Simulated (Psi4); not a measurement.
**CH2NO (SMILES C=N[O]) at 3 levels**

Aim: a comparison of 3 runs (UB3LYP/6-31G*, UHSE06/aug-cc-pVDZ, UTPSSh/aug-cc-pVDZ) of CH2NO. 

The results are computed with Psi4 1.11.

### Step 1. Starting point

CH2NO: 5 atoms, total charge 0, spin state doublet. SMILES: `C=N[O]`. The C1–H4 distance was set to 1.632 Å, away from the relaxed value. At this shape a bond of the SMILES string is far longer than usual.

Bond lengths: C1–N2 1.249 Å, N2–O3 1.213 Å, C1–H5 1.076 Å. Angles: C1–N2–O3 141.9°, N2–C1–H5 118.4°. A long bond or contact: C1–H4 1.632 Å.

### Step 2. Energy and forces at UB3LYP/6-31G(d) (spherical functions) (run 1)

Input file input.json:

```json
{
 "schema_name": "qcschema_input",
 "schema_version": 1,
 "molecule": {
  "schema_name": "qcschema_molecule",
  "schema_version": 2,
  "symbols": ["C", "N", "O", "H", "H"],
  "geometry": [-0.10181277, 1.12134081, 0.33472341, 1.81119478, 0.28451339, 1.43579123, 3.07328616, -1.6144535, 1.66843542, -1.83925154, -0.58143093, -1.56114055, -0.62681649, 3.06040768, 0.65004311],
  "molecular_charge": 0,
  "molecular_multiplicity": 2,
  "fix_symmetry": "c1",
  "fix_com": true,
  "fix_orientation": true
 },
 "driver": "gradient",
 "model": {
  "method": "b3lyp",
  "basis": "6-31G*"
 },
 "keywords": {
  "reference": "uks",
  "puream": true,
  "e_convergence": 1e-09,
  "d_convergence": 1e-08,
  "scf_type": "pk",
  "dft_radial_points": 99,
  "dft_spherical_points": 590,
  "maxiter": 200
 }
}
```

Run with:

```
$ psi4 --qcschema input.json -n 1 --memory 1600MB
```

stdout:

```text
[...]
  Running in c1 symmetry.
[...]
  Nuclear repulsion =   64.234786681811570
[...]
  Multiplicity = 2
[...]
  Nalpha       = 12
  Nbeta        = 11
[...]
    Number of basis functions: 46
[...]
   @UKS iter   1:  -168.97068228983241   -2.84810e-01   1.02048e-02 ADIIS/DIIS
[...]
   @UKS iter  16:  -169.10366124325989   -1.84741e-12   6.31608e-09 DIIS
[...]
   @S^2 Observed:                7.741918121E-01
[...]
  @UKS Final Energy:  -169.10366124325989
   => Energetics <=
    Nuclear Repulsion Energy =             64.2347866818115705
    One-Electron Energy =                -356.5333835413662769
    Two-Electron Energy =                 140.5662185165339508
    DFT Exchange-Correlation Energy =     -17.3712829002391125
    Empirical Dispersion Energy =           0.0000000000000000
    VV10 Nonlocal Energy =                  0.0000000000000000
    Total Energy =                       -169.1036612432598929
[...]
 Multipole Moments:
 ------------------------------------------------------------------------------------
     Multipole            Electronic (a.u.)      Nuclear  (a.u.)        Total (a.u.)
 ------------------------------------------------------------------------------------
 L = 1.  Multiply by 2.5417464519 to convert [e a0] to [Debye]
 Dipole X            :        -34.6989544           34.1877081           -0.5112463
 Dipole Y            :          2.2703147           -1.7170127            0.5533020
 Dipole Z            :        -24.6699522           24.4952650           -0.1746872
 Magnitude           :                                                    0.7733250
[...]
  -Total Gradient:
     Atom            X                  Y                   Z
    ------   -----------------  -----------------  -----------------
       1        0.045612276144     0.031011061511     0.044800991759
       2        0.001993247923     0.005494264949     0.003682779418
       3       -0.009628631426     0.009395008756    -0.003797067542
       4       -0.045395517537    -0.042825444409    -0.048915738652
       5        0.007420153600    -0.003076381310     0.004229524948
[...]
```

The result, in JSON:

```text
{
 "driver": "gradient",
 "model": {
  "method": "b3lyp",
  "basis": "6-31G*"
 },
 "success": true,
 "return_result": [0.04561227614441965, 0.03101106151138147, 0.044800991758732395, 0.001993247922933497, 0.0054942649490355155, 0.0036827794176940987, -0.009628631426206347, 0.009395008755972933, -0.003797067541608967, -0.04539551753678261, -0.042825444408831875, -0.04891573865240621, 0.007420153600064566, -0.0030763813103371618, 0.0042295249475301985],
 "properties": {
  "calcinfo_nbasis": 46,
  "calcinfo_nmo": 46,
  "calcinfo_nalpha": 12,
  "calcinfo_nbeta": 11,
  "calcinfo_natom": 5,
  "nuclear_repulsion_energy": 64.23478668181157,
  "return_energy": -169.1036612432599,
  "return_gradient": [0.04561227614441965, 0.03101106151138147, 0.044800991758732395, 0.001993247922933497, 0.0054942649490355155, 0.0036827794176940987, -0.009628631426206347, 0.009395008755972933, -0.003797067541608967, -0.04539551753678261, -0.042825444408831875, -0.04891573865240621, 0.007420153600064566, -0.0030763813103371618, 0.0042295249475301985],
  "scf_one_electron_energy": -356.5333835413663,
  "scf_two_electron_energy": 140.56621851653395,
  "scf_xc_energy": -17.371282900239112,
  "scf_dipole_moment": [-0.511246287102189, 0.5533019978639637, -0.17468724248569245],
  "scf_total_energy": -169.1036612432599,
  "scf_total_gradient": [0.04561227614441965, 0.03101106151138147, 0.044800991758732395, 0.001993247922933497, 0.0054942649490355155, 0.0036827794176940987, -0.009628631426206347, 0.009395008755972933, -0.003797067541608967, -0.04539551753678261, -0.042825444408831875, -0.04891573865240621, 0.007420153600064566, -0.0030763813103371618, 0.0042295249475301985],
  "scf_iterations": 16
 }
}
```

Wall time 13 s (1 thread of AMD EPYC 9R45 (Zen 5), shared host); peak memory 0.57 GiB.

### Step 3. Energy and forces at UHSE06/aug-cc-pVDZ (run 2)

Input file run.py:

```python
import psi4

psi4.set_memory(1600000000)
psi4.set_num_threads(1)
psi4.set_output_file('run.log', False)

molecule = psi4.geometry("""
0 2
C     -0.10181277     1.12134081     0.33472341
N      1.81119478     0.28451339     1.43579123
O      3.07328616    -1.61445350     1.66843542
H     -1.83925154    -0.58143093    -1.56114055
H     -0.62681649     3.06040768     0.65004311
units au
symmetry c1
""")

options = {'basis': 'aug-cc-pVDZ', 'reference': 'uks', 'puream': True, 'e_convergence': 1e-09, 'd_convergence': 1e-08, 'scf_type': 'pk', 'dft_radial_points': 99, 'dft_spherical_points': 590, 'maxiter': 200}
psi4.set_options(options)

e_tot, wfn = psi4.gradient('hse06', return_wfn=True)
print('gradient / Eh bohr^-1')
print(e_tot.np.round(6))
print(f'energy = {wfn.energy():.10f} Eh')
for k, v in sorted(psi4.core.scalar_variables().items()):
    print(f'{k:45s} {v:18.10f}')
```

Run with:

```
$ python run.py
```

run.log:

```text
[...]
  Running in c1 symmetry.
[...]
  Nuclear repulsion =   64.234786681811570
[...]
  Multiplicity = 2
[...]
  Nalpha       = 12
  Nbeta        = 11
[...]
    Number of basis functions: 87
[...]
   @UKS iter   1:  -168.78154849269808   -2.82923e-01   6.19300e-03 DIIS/ADIIS
[...]
   @UKS iter  17:  -168.96145297544703   -2.41073e-10   2.39277e-09 DIIS
[...]
   @S^2 Observed:                7.790108887E-01
[...]
  @UKS Final Energy:  -168.96145297544703
   => Energetics <=
    Nuclear Repulsion Energy =             64.2347866818115705
    One-Electron Energy =                -356.3332076739407626
    Two-Electron Energy =                 139.6383594373809558
    DFT Exchange-Correlation Energy =     -16.5013914206987842
    Empirical Dispersion Energy =           0.0000000000000000
    VV10 Nonlocal Energy =                  0.0000000000000000
    Total Energy =                       -168.9614529754470311
[...]
 Multipole Moments:
 ------------------------------------------------------------------------------------
     Multipole            Electronic (a.u.)      Nuclear  (a.u.)        Total (a.u.)
 ------------------------------------------------------------------------------------
 L = 1.  Multiply by 2.5417464519 to convert [e a0] to [Debye]
 Dipole X            :          2.2320451           -2.8162513           -0.5842061
 Dipole Y            :         -0.8088120            1.3580329            0.5492209
 Dipole Z            :          1.3458273           -1.5757406           -0.2299133
 Magnitude           :                                                    0.8341466
[...]
  -Total Gradient:
     Atom            X                  Y                   Z
    ------   -----------------  -----------------  -----------------
       1        0.044574860785     0.037671084169     0.046457715193
       2       -0.005601467797     0.017714520611     0.002570072003
       3        0.000596001685    -0.004684007889    -0.001431870769
       4       -0.047275670136    -0.043580179221    -0.050573327143
       5        0.007704942632    -0.007127290841     0.002974198565
[...]
```

Standard output:

```text
gradient / Eh bohr^-1
[[ 0.044575  0.037671  0.046458]
 [-0.005601  0.017715  0.00257 ]
 [ 0.000596 -0.004684 -0.001432]
 [-0.047276 -0.04358  -0.050573]
 [ 0.007705 -0.007127  0.002974]]
energy = -168.9614529754 Eh
CURRENT ENERGY                                   -168.9614529754
CURRENT REFERENCE ENERGY                         -168.9614529754
DD SOLVATION ENERGY                                 0.0000000000
DFT FUNCTIONAL TOTAL ENERGY                      -168.9614529754
DFT TOTAL ENERGY                                 -168.9614529754
DFT VV10 ENERGY                                     0.0000000000
DFT XC ENERGY                                     -16.5013914207
GRID ELECTRONS ALPHA                               12.0000000727
GRID ELECTRONS BETA                                11.0000000484
GRID ELECTRONS TOTAL                               23.0000001211
NUCLEAR REPULSION ENERGY                           64.2347866818
ONE-ELECTRON ENERGY                              -356.3332076739
PCM POLARIZATION ENERGY                             0.0000000000
PE ENERGY                                           0.0000000000
SCF ITERATION ENERGY                             -168.9614529754
SCF ITERATIONS                                     17.0000000000
SCF TOTAL ENERGY                                 -168.9614529754
TWO-ELECTRON ENERGY                               139.6383594374
XC GRID RADIAL POINTS                              99.0000000000
XC GRID SPHERICAL POINTS                          590.0000000000
XC GRID TOTAL POINTS                           283975.0000000000
```

Wall time 47 s (1 thread of AMD EPYC 9R45 (Zen 5), shared host); peak memory 1.1 GiB.

### Step 4. Energy and forces at UTPSSh/aug-cc-pVDZ (run 3)

Input file job.in:

```
memory 1600 MB

molecule molecule1 {
  0 2
  C     -0.053877     0.593388     0.177128
  N      0.958443     0.150558     0.759788
  O      1.626313    -0.854332     0.882898
  H     -0.973290    -0.307680    -0.826120
  H     -0.331697     1.619498     0.343988
  symmetry c1
}

set basis aug-cc-pVDZ
set reference uks
set puream true
set e_convergence 1e-09
set d_convergence 1e-08
set scf_type pk
set dft_radial_points 99
set dft_spherical_points 590
set maxiter 200

e_tot = gradient('tpssh')
print_variables()
```

Run with:

```
$ psi4 -i job.in -o job.out -n 1
```

job.out:

```text
[...]
  Running in c1 symmetry.
[...]
  Nuclear repulsion =   64.234786646788407
[...]
  Multiplicity = 2
[...]
  Nalpha       = 12
  Nbeta        = 11
[...]
    Number of basis functions: 87
[...]
   @UKS iter   1:  -168.94737256589872   -2.59120e-01   6.57168e-03 DIIS/ADIIS
[...]
   @UKS iter  17:  -169.14610607302671   -1.10845e-12   1.79081e-09 DIIS
[...]
   @S^2 Observed:                7.788076173E-01
[...]
  @UKS Final Energy:  -169.14610607302671
   => Energetics <=
    Nuclear Repulsion Energy =             64.2347866467884074
    One-Electron Energy =                -356.3853894396082751
    Two-Electron Energy =                 142.4213139753798885
    DFT Exchange-Correlation Energy =     -19.4168172555867073
    Empirical Dispersion Energy =           0.0000000000000000
    VV10 Nonlocal Energy =                  0.0000000000000000
    Total Energy =                       -169.1461060730267150
[...]
 Multipole Moments:
 ------------------------------------------------------------------------------------
     Multipole            Electronic (a.u.)      Nuclear  (a.u.)        Total (a.u.)
 ------------------------------------------------------------------------------------
 L = 1.  Multiply by 2.5417464519 to convert [e a0] to [Debye]
 Dipole X            :          2.2755423           -2.8162513           -0.5407090
 Dipole Y            :         -0.8122681            1.3580329            0.5457648
 Dipole Z            :          1.3764663           -1.5757406           -0.1992744
 Magnitude           :                                                    0.7936849
[...]
  -Total Gradient:
     Atom            X                  Y                   Z
    ------   -----------------  -----------------  -----------------
       1        0.048844569935     0.030159874124     0.046856281712
       2       -0.003950785646     0.010496105645     0.001131812947
       3       -0.008724149282     0.007185213535    -0.003934689403
       4       -0.044127191924    -0.041020655729    -0.047328535672
       5        0.007959719912    -0.006824546277     0.003275213882
[...]
```

It took 77 s on 1 thread of AMD EPYC 9R45 (Zen 5), shared host; peak memory 0.91 GiB.

### Step 5. Overview of the runs

| run | level | energy (Eh) | dipole moment (D) | HOMO energy (eV) | LUMO energy (eV) | wall time |
| --- | --- | --- | --- | --- | --- | --- |
| 1 | UB3LYP/6-31G* (spherical functions) | -169.103661 | 1.97 | -6.97 | -3.26 | 13 s |
| 2 | UHSE06/aug-cc-pVDZ | -168.961453 | 2.12 | -7.15 | -3.75 | 47 s |
| 3 | UTPSSh/aug-cc-pVDZ | -169.146106 | 2.02 | -6.78 | -3.89 | 77 s |

### Step 6. Results

```
                                 quantity          value
                      run 3: total energy  -169.14611 Eh
                     run 3: dipole moment         2.02 D
run 3: HOMO energy (highest over α and β)       -6.78 eV
 run 3: LUMO energy (lowest over α and β)       -3.89 eV
                              run 3: ⟨S²⟩          0.779
          run 3: largest force on an atom     3.940 eV/Å
```

The dipole moment (its size) runs from 1.97 D (UB3LYP/6-31G*) to 2.12 D (UHSE06/aug-cc-pVDZ). The two ends differ in method and basis. Totals of different functionals can't be ranked against each other. All runs together took 2.3 min, the longest 77 s.
